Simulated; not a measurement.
# HF/cc-pVDZ run of C4H10 (isobutane)

Aim: the vertical singlet–triplet gap of C4H10 (isobutane) at HF/cc-pVDZ, from 2 runs. 

The results are computed with an electronic-structure code.

19 further runs of the same task are left out: 19 set aside as unsound or not needed. Runs told in other sessions of the task aren't counted.

### Step 1. The molecule

The species is C4H10 (14 atoms), meant as a singlet with charge 0. As SMILES, `CC(C)C`. Geometry: relaxed at PBE0-D4/def2-TZVP.

Bond lengths: C1–C2 1.522 Å, C2–C3 1.522 Å, C2–C4 1.522 Å, C1–H5 1.093 Å, C1–H6 1.093 Å, C1–H7 1.095 Å, C2–H8 1.098 Å, C3–H9 1.095 Å, C3–H10 1.093 Å, C3–H11 1.093 Å, C4–H12 1.093 Å, C4–H13 1.095 Å, C4–H14 1.093 Å. Some angles: C1–C2–C3 111.0°, C1–C2–C4 111.0°, C3–C2–C4 111.0°, C1–C2–H8 107.9°, C3–C2–H8 107.9°, C4–C2–H8 107.9°, C2–C1–H5 111.4°, C2–C1–H6 111.4°, C2–C1–H7 110.6°, C2–C3–H9 110.6°.

### Step 2. The energy at HF/cc-pVDZ

The input, in.yaml:

```yaml
crystal:
  periodic: [false, false, false]
  atoms:
    - {symbol: C, position_ang: [-0.528370, 1.080000, -0.808920]}
    - {symbol: C, position_ang: [-0.330970, -0.011520, 0.232700]}
    - {symbol: C, position_ang: [0.860230, 0.298630, 1.127250]}
    - {symbol: C, position_ang: [-0.175300, -1.373170, -0.428410]}
    - {symbol: H, position_ang: [-1.399880, 0.879150, -1.437500]}
    - {symbol: H, position_ang: [-0.669220, 2.057790, -0.340860]}
    - {symbol: H, position_ang: [0.345540, 1.148760, -1.465090]}
    - {symbol: H, position_ang: [-1.228540, -0.042820, 0.863800]}
    - {symbol: H, position_ang: [1.782960, 0.340450, 0.539160]}
    - {symbol: H, position_ang: [0.991830, -0.466790, 1.896530]}
    - {symbol: H, position_ang: [0.742690, 1.262900, 1.628620]}
    - {symbol: H, position_ang: [-0.061790, -2.167040, 0.314470]}
    - {symbol: H, position_ang: [0.711290, -1.390300, -1.070820]}
    - {symbol: H, position_ang: [-1.040470, -1.616040, -1.050900]}
basis:
  gaussian:
    orbitals: cc-pVDZ
total_charge: 0
hamiltonian:
  xc: hf
accuracy: high
output:
  orbitals: {seedname: orbitals}
```

Run with:

```sh
$ dft run in.yaml --threads 1 --pin off --max-ram 3480MiB --events-out events.jsonl --progress --plain --runs-dir runs
```

The program printed:

```text
Warning: RAYON_NUM_THREADS=1 ignored (pool sized by the plan → 1); use --threads N
Functional definition: HF
  name "HF"
  exchange = exact_x
  correlation = 0
2675 factors; integrals over basis functions are off by at most 3.5e-9 eV
mean field evaluation 1: about -4277.5825 eV, gradient 3.1e1 eV
mean field evaluation 2: about -4277.7505 eV, gradient 3.1e1 eV
mean field evaluation 4: about -4280.5952 eV, gradient 3.4e0 eV
mean field evaluation 8: about -4280.6324 eV, gradient 1.3e-1 eV
mean field -4280.63244196 eV, -157.3103407252 hartree, gradient 3.8e-8 eV, S^2 0.000000; 0 other end points of the search recorded, 0 dependent functions left out
reference -4280.63244196 eV, -157.3103407252 hartree; 17, 17 occupied and 89, 89 virtual orbitals, 2675 factors
Total energy: -4280.63244196 eV, -157.3103407252 hartree
```

It took 5.1 s on 1 thread of Arm Neoverse V2, shared host; peak memory 0.35 GiB.

### Step 3. The triplet, same level

The input, molecule.yaml:

```yaml
crystal:
  periodic: [false, false, false]
  atoms:
    - {symbol: C, position_ang: [-0.528370, 1.080000, -0.808920]}
    - {symbol: C, position_ang: [-0.330970, -0.011520, 0.232700]}
    - {symbol: C, position_ang: [0.860230, 0.298630, 1.127250]}
    - {symbol: C, position_ang: [-0.175300, -1.373170, -0.428410]}
    - {symbol: H, position_ang: [-1.399880, 0.879150, -1.437500]}
    - {symbol: H, position_ang: [-0.669220, 2.057790, -0.340860]}
    - {symbol: H, position_ang: [0.345540, 1.148760, -1.465090]}
    - {symbol: H, position_ang: [-1.228540, -0.042820, 0.863800]}
    - {symbol: H, position_ang: [1.782960, 0.340450, 0.539160]}
    - {symbol: H, position_ang: [0.991830, -0.466790, 1.896530]}
    - {symbol: H, position_ang: [0.742690, 1.262900, 1.628620]}
    - {symbol: H, position_ang: [-0.061790, -2.167040, 0.314470]}
    - {symbol: H, position_ang: [0.711290, -1.390300, -1.070820]}
    - {symbol: H, position_ang: [-1.040470, -1.616040, -1.050900]}
basis:
  gaussian:
    orbitals: cc-pVDZ
accuracy: high
magnetization:
  spin_polarized: true
  initial_magnetization: 2
output: {orbitals: {seedname: orbitals}}
hamiltonian:
  xc: hf
```

Run with:

```sh
$ dft run molecule.yaml --threads 1 --pin off --max-ram 3480MiB --events-out events.jsonl --progress --plain --runs-dir runs
```

The program printed:

```text
Warning: RAYON_NUM_THREADS=1 ignored (pool sized by the plan → 1); use --threads N
[... 4 set-up lines as earlier in the session ...]
2675 factors; integrals over basis functions are off by at most 3.5e-9 eV
mean field evaluation 1: about -4266.7815 eV, gradient 2.1e1 eV
mean field evaluation 2: about -4266.9470 eV, gradient 2.1e1 eV
mean field evaluation 4: about -4270.0878 eV, gradient 3.1e0 eV
mean field evaluation 8: about -4270.6989 eV, gradient 1.3e0 eV
mean field evaluation 16: about -4270.9556 eV, gradient 8.2e-7 eV
mean field evaluation 32: about -4269.5156 eV, gradient 5.8e0 eV
mean field evaluation 64: about -4266.0179 eV, gradient 1.9e1 eV
mean field evaluation 96: about -4268.5048 eV, gradient 6.4e0 eV
mean field evaluation 128: about -4270.9548 eV, gradient 1.6e-1 eV
mean field -4270.95557580 eV, -156.9547224530 hartree, gradient 1.8e-8 eV, S^2 2.008917; 2 other end points of the search recorded, 0 dependent functions left out
reference -4270.95557580 eV, -156.9547224530 hartree; 18, 16 occupied and 88, 90 virtual orbitals, 2675 factors
Total energy: -4270.95557580 eV, -156.9547224530 hartree
```

Wall time 14 s (1 thread of Arm Neoverse V2, shared host); peak memory 0.47 GiB.

### Step 4. Outcome

Level: HF/cc-pVDZ.

```
                                        quantity          value
                           singlet: total energy  -157.31034 Eh
                            singlet: HOMO energy      -12.41 eV
                            singlet: LUMO energy        4.84 eV
                          singlet: HOMO–LUMO gap       17.25 eV
                           triplet: total energy  -156.95472 Eh
     triplet: HOMO energy (highest over α and β)       -2.40 eV
      triplet: LUMO energy (lowest over α and β)       -2.37 eV
                                   triplet: ⟨S²⟩          2.009
vertical energy of the triplet above the singlet       9.677 eV
```

At this shape the triplet lies 9.68 eV (934 kJ/mol) above the singlet.
